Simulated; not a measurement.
## How far each method lies from UCCSDT(Q) for HC–C–Ge, doublet

Geometry: a PBE0/def2-TZVP stationary point for this spin, not checked as a minimum.

```xyz
4

C     0.0000    0.0000    0.8180
C     0.0000    0.0000   -0.4012
Ge    0.0000    0.0000   -2.3013
H     0.0000    0.0000    1.8845
```

Basis cc-pVTZ. Only valence electrons are correlated (noble-gas cores and the filled d shells of p-block atoms frozen), which leaves 13 electrons in 101 orbitals. Prefix R: restricted or restricted open-shell reference; prefix U: unrestricted. No spin–orbit coupling is included, and no scalar relativity.

Full CI isn't at hand for all of this; UCCSDT(Q) serves as the reference, and is uncertain by about the last step of the cluster series.

Unrestricted rows (U) aren't spin-pure: their determinants' ⟨S²⟩ exceeds S(S+1) by up to 0.13, so they mix in states of higher spin.

The UHF ⟨S²⟩ is 0.881, the T1 diagnostic (RCCSD) is 0.0216 and the largest doubles amplitude (RCCSD) is 0.070. The T1 diagnostic (UCCSD) is 0.0353.

Q: From what is known of these methods and the diagnostics, rank them by the size of their error in total energy against UCCSDT(Q) in cc-pVTZ, smallest first (an estimate: the text doesn't fix the numbers).
A. UCCSD(T)
B. UCCSDT
C. UCCSD
D. UMP2
E. UHF

A: B (4.7 kJ/mol), A (6.6 kJ/mol), C (62.9 kJ/mol), D (134.9 kJ/mol), E (1069.6 kJ/mol).

All errors are against UCCSDT(Q) in cc-pVTZ. Within each family the higher level lies nearer, as is usual though not guaranteed.

Atomization energy (electronic, same basis, no zero-point term; atoms at the same level, unrestricted beside the R rows where the molecule is a closed shell, but restricted open-shell past Ca, as are all atoms' steps beyond CCSDT(Q)) at UCCSDT(Q): 1500.6 kJ/mol. Errors of other levels:

| level | error (kJ/mol) |
| --- | --- |
| UHF | -412.6 |
| UMP2 | 29.8 |
| UCCSD | -43.0 |
| UCCSD(T) | -2.6 |
| UCCSDT | -4.4 |

This basis is far from its limit, so the value isn't to be set against a measured one.

Cost: 75 timed runs behind this needed 0.06 to 70 s of wall time each (median 4.4 s), on 1 to 2 threads of various AMD EPYC, Arm Neoverse and Intel Xeon processors, plus one NVIDIA H100 GPU for 43 of the runs. Among them: PBE/cc-pVTZ (7 runs), 0.12 to 14 s each on 1 to 2 threads, plus one NVIDIA H100 GPU for 3 of the runs; CCSDT(Q)/cc-pVTZ (12 runs), 1.2 to 70 s each on 1 to 2 threads, plus one NVIDIA H100 GPU for 8 of the runs. Each time covers all that its run computed. The hosts and some GPUs were shared, so the times are rough. The program was a development build.
